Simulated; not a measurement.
# [AlH4]− (SMILES [H][Al-]([H])([H])[H]) at 6 levels

Wanted: a comparison of 6 runs (UPBE0/3-21G, UPBE0/6-31G, RPA@PBE/6-31G, UMP2/6-31G, BCCD(T)/3-21G, CCSDTQ/3-21G) of [AlH4]−. 

The results are computed with an electronic-structure code.

6 further runs of the same task are left out: 6 that didn't finish.

## Step 1: The structure to begin with

The species is [AlH4]− (5 atoms), meant as a singlet with charge -1. As SMILES, `[H][Al-]([H])([H])[H]`. The H2–Al1 distance was set to 2.441 Å, away from the relaxed value. At this shape a bond of the SMILES string is far longer than usual.

Bond lengths: Al1–H3 1.628 Å, Al1–H4 1.628 Å, Al1–H5 1.628 Å. Angles: H3–Al1–H4 109.3°, H3–Al1–H5 109.5°, H4–Al1–H5 109.6°.

## Step 2: The energy at UPBE0/3-21G (run 1)

File job.yaml:

```yaml
crystal:
  periodic: [false, false, false]
  atoms:
    - {symbol: Al, position_ang: [-0.008605, 0.008040, -0.813582]}
    - {symbol: H, position_ang: [0.012860, -0.019320, 1.627070]}
    - {symbol: H, position_ang: [1.522885, 0.022120, -1.366452]}
    - {symbol: H, position_ang: [-0.781065, 1.343240, -1.333712]}
    - {symbol: H, position_ang: [-0.774695, -1.317600, -1.367622]}
basis:
  gaussian:
    orbitals: 3-21G.json
total_charge: -1
magnetization:
  spin_polarized: true
  initial_magnetization: 0
hamiltonian:
  xc: pbe0
accuracy: high
```

The basis set 3-21G is read from a file made from the Basis Set Exchange's data (not shown).

Command:

```sh
$ dft run job.yaml --threads 1 --pin off --max-ram 2610MiB --events-out events.jsonl --progress --plain --runs-dir runs
```

The program printed:

```text
Warning: RAYON_NUM_THREADS=1 ignored (pool sized by the plan → 1); use --threads N
Functional definition: PBE0
  name "PBE0"
  parameter a = 0.25
  parameter kappa = 0.804
  parameter beta = 0.06672455060314922
  exchange = (1 - a)*pbe_x(kappa = kappa, mu = beta*pi^2/3) + a*exact_x
  correlation = pbe_c(beta = beta)
421 factors; integrals over basis functions are off by at most 2.4e-9 eV
mean field evaluation 1: about -6620.1821 eV, gradient 6.7e0 eV
mean field evaluation 2: about -6620.2846 eV, gradient 5.7e0 eV
mean field evaluation 4: about -6620.6967 eV, gradient 9.1e-2 eV
mean field evaluation 8: about -6620.6935 eV, gradient 1.7e-3 eV
mean field evaluation 16: about -6620.6935 eV, gradient 7.9e-9 eV
mean field -6620.69354011 eV, -243.3059999320 hartree, gradient 7.9e-9 eV, S^2 0.000000; 0 other end points of the search recorded, 0 dependent functions left out
reference -6620.69354291 eV, -243.3060000345 hartree; 9, 9 occupied and 12, 12 virtual orbitals, 421 factors
Total energy: -6620.69354291 eV, -243.3060000345 hartree
```

It took 1.5 s on 1 thread of Arm Neoverse V1, shared host; peak memory 0.12 GiB.

## Step 3: The energy at UPBE0/6-31G (run 2)

File in.yaml:

```yaml
crystal:
  periodic: [false, false, false]
  atoms:
    - symbol: Al
      position_ang: [-0.008605, 0.008040, -0.813582]
    - symbol: H
      position_ang: [0.012860, -0.019320, 1.627070]
    - symbol: H
      position_ang: [1.522885, 0.022120, -1.366452]
    - symbol: H
      position_ang: [-0.781065, 1.343240, -1.333712]
    - symbol: H
      position_ang: [-0.774695, -1.317600, -1.367622]
basis:
  gaussian: {orbitals: 6-31G}
accuracy: high
hamiltonian: {xc: pbe0}
total_charge: -1
magnetization: {spin_polarized: true, initial_magnetization: 0}
```

Command:

```sh
$ dft run in.yaml --threads 1 --pin off --max-ram 2610MiB --events-out events.jsonl --progress --plain --runs-dir runs
```

The program printed, cut to the lines that bear on the results:

```text
Warning: RAYON_NUM_THREADS=1 ignored (pool sized by the plan → 1); use --threads N
[... 7 set-up lines as earlier in the session ...]
480 factors; integrals over basis functions are off by at most 2.9e-9 eV
mean field evaluation 1: about -6656.2266 eV, gradient 6.7e0 eV
mean field evaluation 2: about -6656.3607 eV, gradient 5.5e0 eV
mean field evaluation 4: about -6656.7657 eV, gradient 8.6e-2 eV
mean field evaluation 8: about -6656.7644 eV, gradient 1.8e-3 eV
mean field -6656.76440432 eV, -244.6315797417 hartree, gradient 9.1e-8 eV, S^2 0.000000; 0 other end points of the search recorded, 0 dependent functions left out
reference -6656.76440738 eV, -244.6315798542 hartree; 9, 9 occupied and 12, 12 virtual orbitals, 480 factors
Total energy: -6656.76440738 eV, -244.6315798542 hartree
```

Wall time 1.6 s (1 thread of Arm Neoverse V1, shared host); peak memory 0.12 GiB.

Runs 3 to 4 aren't shown in full; the table further down has their settings and results.

## Step 4: A single-point energy at BCCD(T)/3-21G (run 5)

Changes to job.yaml since step 2:

```diff
@@ -11,8 +11,10 @@
     orbitals: 3-21G.json
+accuracy: high
+correlation:
+  method: bccd_t
+  frozen_orbitals: {Al: 5, H: 0}
+magnetization:
+  spin_polarized: false
 total_charge: -1
-magnetization:
-  spin_polarized: true
-  initial_magnetization: 0
-hamiltonian:
-  xc: pbe0
-accuracy: high
+scf:
+  omitted_lower_state_checks: [cluster_reference, increment]
```

The basis set 3-21G is read from a file made from the Basis Set Exchange's data (not shown).

Command:

```sh
$ dft run job.yaml --threads 1 --pin off --max-ram 2610MiB --events-out events.jsonl --progress --plain --runs-dir runs
```

The program printed, cut to the lines that bear on the results:

```text
Warning: RAYON_NUM_THREADS=1 ignored (pool sized by the plan → 1); use --threads N
Functional definition: HF
  name "HF"
[...]
421 factors; integrals over basis functions are off by at most 2.4e-9 eV
[...]
mean field -6607.67621942 eV, -242.8276222198 hartree, gradient 8.3e-9 eV, S^2 0.000000; 0 other end points of the search recorded, 0 dependent functions left out
5 core orbitals not correlated: weight in the atoms' cores, before any rotation towards them, 1.000 or more for the frozen orbitals, at most 0.000 for the correlated occupied ones
reference -6607.67621942 eV, -242.8276222198 hartree; 4, 4 occupied and 12, 12 virtual orbitals, 421 factors
second order -1.53744692 eV of doubles, -0.00000000 eV of singles
cycle   1  -1.97461646 eV  change   -4.4e-1 eV  update   6.9e-2
[...]
cycle  21  -2.24606843 eV  change  -1.6e-10 eV  update  1.6e-10
perturbative correction -0.03441291 eV, -0.0012646512 hartree
Total energy: -6609.95670076 eV, -242.9114283632 hartree
Checks for a lower state left out: cluster_reference, increment
```

It took 0.2 s on 1 thread of Arm Neoverse V1, shared host.

## Step 5: A single-point energy at CCSDTQ/3-21G (run 6)

File in.yaml:

```yaml
basis:
  gaussian:
    orbitals: 3-21G.json
crystal:
  periodic: [false, false, false]
  atoms:
    - {symbol: Al, position_ang: [-0.008605, 0.008040, -0.813582]}
    - {symbol: H, position_ang: [0.012860, -0.019320, 1.627070]}
    - {symbol: H, position_ang: [1.522885, 0.022120, -1.366452]}
    - {symbol: H, position_ang: [-0.781065, 1.343240, -1.333712]}
    - {symbol: H, position_ang: [-0.774695, -1.317600, -1.367622]}
total_charge: -1
scf:
  omitted_lower_state_checks: [cluster_reference, increment]
accuracy: high
correlation:
  method: ccsdtq
  frozen_orbitals: {Al: 5, H: 0}
```

The basis set 3-21G is read from a file made from the Basis Set Exchange's data (not shown).

Command:

```sh
$ dft run in.yaml --threads 1 --pin off --max-ram 2610MiB --events-out events.jsonl --progress --plain --runs-dir runs
```

The program printed, cut to the lines that bear on the results:

```text
Warning: RAYON_NUM_THREADS=1 ignored (pool sized by the plan → 1); use --threads N
[... 2 set-up lines as earlier in the session ...]
[...]
421 factors; integrals over basis functions are off by at most 2.4e-9 eV
[...]
mean field -6607.67621942 eV, -242.8276222198 hartree, gradient 8.3e-9 eV, S^2 0.000000; 0 other end points of the search recorded, 0 dependent functions left out
5 core orbitals not correlated: weight in the atoms' cores, before any rotation towards them, 1.000 or more for the frozen orbitals, at most 0.000 for the correlated occupied ones
reference -6607.67621942 eV, -242.8276222198 hartree; 4, 4 occupied and 12, 12 virtual orbitals, 421 factors
second order -1.53744692 eV of doubles, -0.00000000 eV of singles
cycle   1  -1.96240634 eV  change   -4.2e-1 eV  update   7.0e-2
[...]
cycle  20  -2.29659687 eV  change  -4.0e-10 eV  update  2.9e-10
Total energy: -6609.97281629 eV, -242.9120205982 hartree
Checks for a lower state left out: cluster_reference, increment
```

Wall time 4.8 s (1 thread of Arm Neoverse V1, shared host); peak memory 0.11 GiB.

## Step 6: Overview of the runs

```csv
run,level,frozen core orbitals,energy (Eh),wall time
1,UPBE0/3-21G,–,-243.306000,1.5 s
2,UPBE0/6-31G,–,-244.631580,1.6 s
3,RPA@PBE/6-31G,5,-244.270999,1.4 s
4,UMP2/6-31G,5,-244.193990,0.22 s
5,BCCD(T)/3-21G,5,-242.911428,0.2 s
6,CCSDTQ/3-21G,5,-242.912021,4.8 s
```

## Step 7: Results

| quantity | value |
| --- | --- |
| run 6: total energy | -242.91202 Eh |
| run 6: correlation energy (5 core orbitals frozen) | -84.4 mEh |
| run 6: T1 diagnostic | 0.021 |

All runs together took 9.8 s, the longest 4.8 s.
